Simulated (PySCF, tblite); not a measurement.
Isomers of C4H6NO (doublet state), one GFN2-xTB conformer each. Single-point energies are computed at B3LYP/pcH-1 (PySCF, gas phase, no added dispersion term), electronic only. GFN2-xTB treats the open shell by occupation alone, and not every SCF solution was tested for stability.

**Question.** Rank them by B3LYP/pcH-1 energy, lowest first (kJ/mol).
A. `[CH2:1]=[C:2]([CH3:3])[NH:4][C:5]=[O:6]` (doublet state) with C1–C2–N4–C5 180°, C2–N4–C5–O6 180°
B. `[H]/[N:4]=[C:3]/[C@:2]1([CH3:1])[CH2:5][O:6]1` (doublet state) with C1–C2–C3–N4 27°
C. `[H]/[N:6]=[C:5]/[CH2:4][C:2]([CH3:1])=[O:3]` (doublet state) with C1–C2–C4–C5 70°, C2–C4–C5–N6 -29°
D. `[CH3:1][C:2]([OH:3])[CH2:4][C:5]#[N:6]` (doublet state) with C1–C2–O3–H -5°, C1–C2–C4–C5 -66°
E. `CC1=CON[CH]1` [radical]

**Answer.** A (0.0), D (36.7), C (53.9), E (168.0), B (171.6).

As drawn, the highest has a three-membered ring, which the lowest lacks. Neighbours under 21 kJ/mol apart (C[C](O)CC#N and [H]/N=[C]/CC(C)=O; CC1=CON[CH]1 and [H]/N=[C]/[C@]1(C)CO1) can change places with a better method, another conformer or zero-point energy. GFN2-xTB itself gives, in the same order: 0.0, 49.0, 61.2, 47.6, 107.9. Both levels put the same isomer lowest; measured from each level's own lowest isomer, the values differ by up to 120.4 kJ/mol (CC1=CON[CH]1: 47.6 against 168.0).

**Question.** What happens when harmonic zero-point energies from GFN2-xTB frequencies are added?

**Answer.** 
```json
{"SMILES": "C=C(C)N[C]=O", "ZPE (kJ/mol)": "240.9", "electronic (kJ/mol)": "0.0", "with ZPE (kJ/mol)": "0.0"}
{"SMILES": "C[C](O)CC#N", "ZPE (kJ/mol)": "238.0", "electronic (kJ/mol)": "36.7", "with ZPE (kJ/mol)": "33.8"}
{"SMILES": "[H]/N=[C]/CC(C)=O", "ZPE (kJ/mol)": "238.8", "electronic (kJ/mol)": "53.9", "with ZPE (kJ/mol)": "51.8"}
{"SMILES": "CC1=CON[CH]1", "ZPE (kJ/mol)": "242.3", "electronic (kJ/mol)": "168.0", "with ZPE (kJ/mol)": "169.4"}
{"SMILES": "[H]/N=[C]/[C@]1(C)CO1", "ZPE (kJ/mol)": "241.6", "electronic (kJ/mol)": "171.6", "with ZPE (kJ/mol)": "172.3"}
```

The zero-point energies span 4.3 kJ/mol. The order is unchanged.

Wall-clock times with 12 atoms in the input: PySCF (5 runs), 26 to 54 s each. They ran on one thread of various Arm Neoverse and Intel Xeon processors. Each time covers all that its run computed. The hosts were shared with other jobs, which can slow a run.
